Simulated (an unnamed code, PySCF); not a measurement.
Atom: antimony atom, Sb, net charge 0, quartet state.

Property: electron affinity (to the triplet state of charge -1; a negative value means that the extra electron is unbound and the number depends on the basis; each state is the SCF solution reached for its spin), in eV. Valence correlation only, unless marked. UHF or UKS for open shells. No spin-orbit coupling. Frozen are the shells of the preceding noble gas and the d and f shells that filled before the atom's block. In def2 rows, elements after Kr have scalar-relativistic effective core potentials. Anions need diffuse functions: def2-D sets add few. Basis-set limits of correlation are two-point, X^-3; Hartree-Fock from the larger set.

| level | program | electron affinity (eV) |
|---|---|---|
| SVWN5/def2-TZVPD | unnamed code | [?] |
| B3LYP/def2-TZVPD | unnamed code | 0.95 |
| M06-2X/def2-TZVPD | PySCF | 0.55 |
| wB97M-V/def2-TZVPD | unnamed code | [?] |
| CCSD(T)/CBS(def2-TZVPPD,def2-QZVPPD) | unnamed code | 0.83 |

**Question.** Complete the blanks.

**Answer.** 
- SVWN5/def2-TZVPD, electron affinity (eV): 1.05
- wB97M-V/def2-TZVPD, electron affinity (eV): 0.79

The unnamed code is a program for electronic structure.
